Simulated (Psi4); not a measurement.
# SiH4O2 (SMILES O[SiH2]O): B2PLYP/def2-SVPD (density fitting for correlation)

What is the vertical ionisation energy of SiH4O2 at B2PLYP/def2-SVPD (density fitting for correlation)? 

Program for the calculation: Psi4 1.11.

2 further runs of the same task are left out: 2 set aside as unsound or not needed.

**1. The molecule**

SiH4O2: 7 atoms, total charge 0, spin state singlet. As SMILES, `O[SiH2]O`. Geometry: relaxed at PBE0-D4/def2-TZVP. This is one conformer, not always the lowest.

Bond lengths: O1–Si2 1.642 Å, Si2–O3 1.642 Å, O1–H4 0.958 Å, Si2–H5 1.481 Å, Si2–H6 1.481 Å, O3–H7 0.958 Å. Angles: O1–Si2–O3 113.5°, O1–Si2–H5 111.5°, O1–Si2–H6 103.9°, O3–Si2–H5 103.9°, O3–Si2–H6 111.5°, Si2–O1–H4 117.7°, Si2–O3–H7 117.7°, H5–Si2–H6 112.9°.

**2. The energy at B2PLYP/def2-SVPD (density fitting for correlation)**

File job.dat:

```
memory 2200 MB

molecule mol {
  0 1
  O     -2.61755414    -0.46082861    -0.66968114
  Si     0.09715082     0.79786127     0.14974190
  O      2.40756777    -1.26341420     0.34612224
  H     -2.75268846    -1.16327761    -2.33341492
  H      0.99526206     2.63246408    -1.76379478
  H     -0.43331420     1.98205814     2.62970508
  H      2.30359504    -2.52484418     1.64134052
  units au
  symmetry c1
}

set {
  basis                def2-SVPD
  reference            rks
  puream               true
  e_convergence        1e-09
  d_convergence        1e-08
  scf_type             pk
  dft_radial_points    99
  dft_spherical_points 590
  num_frozen_docc      7
}

E, wfn = energy('b2plyp', return_wfn=True)
```

Started as:

```bash
$ psi4 -i job.dat -o job.out -n 1
```

job.out:

```text
[...]
  Running in c1 symmetry.
[...]
  Nuclear repulsion =  120.473952047881767
[...]
  Multiplicity = 1
[...]
  Nalpha       = 17
  Nbeta        = 17
[...]
    Number of basis functions: 102
[...]
   @RKS iter   1:  -441.60267761501206   -4.06032e-01   7.43763e-03 ADIIS/DIIS
[...]
   @RKS iter  10:  -441.82070860345721   -2.27374e-12   3.57784e-09 DIIS
[...]
    Orbital Energies [Eh]
    ---------------------
    Doubly Occupied:
       1A    -67.273489     2A    -19.743182     3A    -19.743179
       4A     -5.674073     5A     -3.933417     6A     -3.932225
       7A     -3.931013     8A     -1.151892     9A     -1.130948
      10A     -0.669138    11A     -0.614266    12A     -0.505169
      13A     -0.480702    14A     -0.479032    15A     -0.414118
      16A     -0.408311    17A     -0.379941
[...]
  @RKS Final Energy:  -441.82070860345721
   => Energetics <=
    Nuclear Repulsion Energy =            120.4739520478817667
    One-Electron Energy =                -850.0768862409495341
    Two-Electron Energy =                 306.7385310016362041
    DFT Exchange-Correlation Energy =     -18.9563054120256496
    Empirical Dispersion Energy =           0.0000000000000000
    VV10 Nonlocal Energy =                  0.0000000000000000
    Total Energy =                       -441.8207086034572058
[...]
 Multipole Moments:
 ------------------------------------------------------------------------------------
     Multipole            Electronic (a.u.)      Nuclear  (a.u.)        Total (a.u.)
 ------------------------------------------------------------------------------------
 L = 1.  Multiply by 2.5417464519 to convert [e a0] to [Debye]
 Dipole X            :         -0.1139098            0.0730497           -0.0408601
 Dipole Y            :         -0.9351120            0.5995835           -0.3355285
 Dipole Z            :         -0.1754142            0.1124927           -0.0629215
 Magnitude           :                                                    0.3438140
[...]
```

It took 26 s on 1 thread of Intel Xeon Platinum 8259CL at 2.50GHz (Skylake/Cascade Lake), shared host; peak memory 0.96 GiB.

**3. The doublet cation at the same level**

File input.dat:

```
memory 2200 mb

molecule {
  1 2
  O
  Si 1 R2
  O 2 R3 1 A3
  H 1 R4 2 A4 3 D4
  H 2 R5 1 A5 4 D5
  H 2 R6 5 A6 3 D6
  H 3 R7 2 A7 6 D7

  R2 = 1.641761
  R3 = 1.641767
  A3 = 113.50252
  R4 = 0.958338
  A4 = 117.72956
  D4 = -66.04755
  R5 = 1.481129
  A5 = 111.47697
  D5 = 50.83142
  R6 = 1.481123
  A6 = 112.90797
  D6 = 120.91961
  R7 = 0.958323
  A7 = 117.72959
  D7 = 50.83039
  symmetry c1
}

set globals {
  basis                def2-SVPD
  reference            uks
  puream               true
  e_convergence        1e-09
  d_convergence        1e-08
  scf_type             pk
  dft_radial_points    99
  dft_spherical_points 590
  num_frozen_docc      7
  maxiter              100
}

energy_value = energy("b2plyp")
print_variables()
```

Started as:

```bash
$ psi4 -i input.dat -o output.dat -n 1
```

output.dat:

```text
[...]
  Running in c1 symmetry.
[...]
  Nuclear repulsion =  120.473967177333449
[...]
  Multiplicity = 2
[...]
  Nalpha       = 17
  Nbeta        = 16
[...]
    Number of basis functions: 102
[...]
   @UKS iter   1:  -441.17983582931771    1.68105e-02   7.13192e-03 DIIS/ADIIS
[...]
   @UKS iter  20:  -441.39520109843966   -1.04592e-11   9.32978e-09 DIIS
[...]
   @S^2 Observed:                7.720397014E-01
[...]
    Orbital Energies [Eh]
    ---------------------
    Alpha Occupied:
       1A    -67.557649     2A    -20.012295     3A    -20.012224
       4A     -5.958307     5A     -4.218801     6A     -4.215675
       7A     -4.215388     8A     -1.413839     9A     -1.392605
      10A     -0.939347    11A     -0.872088    12A     -0.797907
      13A     -0.763076    14A     -0.734684    15A     -0.692871
      16A     -0.691260    17A     -0.665852
    Alpha Virtual:
      18A     -0.166273    19A     -0.150490    20A     -0.115471
      21A     -0.110718    22A     -0.085198    23A     -0.083279
      24A     -0.038272    25A     -0.034973    26A     -0.018869
[...]
  @UKS Final Energy:  -441.39520109843966
   => Energetics <=
    Nuclear Repulsion Energy =            120.4739671773334493
    One-Electron Energy =                -840.9713697305029427
    Two-Electron Energy =                 297.8828816831128279
    DFT Exchange-Correlation Energy =     -18.7806802283829590
    Empirical Dispersion Energy =           0.0000000000000000
    VV10 Nonlocal Energy =                  0.0000000000000000
    Total Energy =                       -441.3952010984396566
[...]
 Multipole Moments:
 ------------------------------------------------------------------------------------
     Multipole            Electronic (a.u.)      Nuclear  (a.u.)        Total (a.u.)
 ------------------------------------------------------------------------------------
 L = 1.  Multiply by 2.5417464519 to convert [e a0] to [Debye]
 Dipole X            :          0.0001394            0.0000356            0.0001750
 Dipole Y            :         -0.1065849            0.5138097            0.4072247
 Dipole Z            :         -0.0703447            0.3368844            0.2665397
 Magnitude           :                                                    0.4866985
[...]
```

It took 68 s on 1 thread of Intel Xeon Platinum 8259CL at 2.50GHz (Skylake/Cascade Lake), shared host; peak memory 0.97 GiB.

**4. What came out**

Level: B2PLYP/def2-SVPD (density fitting for correlation), 7 core orbitals frozen.

```
                                                                quantity          value
                                            singlet SiH4O2: total energy  -441.98582 Eh
                       singlet SiH4O2: HOMO energy (SCF part's orbitals)      -10.34 eV
                       singlet SiH4O2: LUMO energy (SCF part's orbitals)        0.79 eV
                     singlet SiH4O2: HOMO–LUMO gap (SCF part's orbitals)       11.13 eV
                                            doublet cation: total energy  -441.56329 Eh
doublet cation: HOMO energy (SCF part's orbitals) (highest over α and β)      -16.88 eV
 doublet cation: LUMO energy (SCF part's orbitals) (lowest over α and β)      -12.81 eV
                                                    doublet cation: ⟨S²⟩          0.772
                      vertical ionisation energy (to the doublet cation)      11.498 eV
```

Removing an electron at fixed nuclei costs 11.50 eV (1109 kJ/mol). The negative HOMO energy of the first species, 10.34 eV, lies 1.16 eV below that difference.
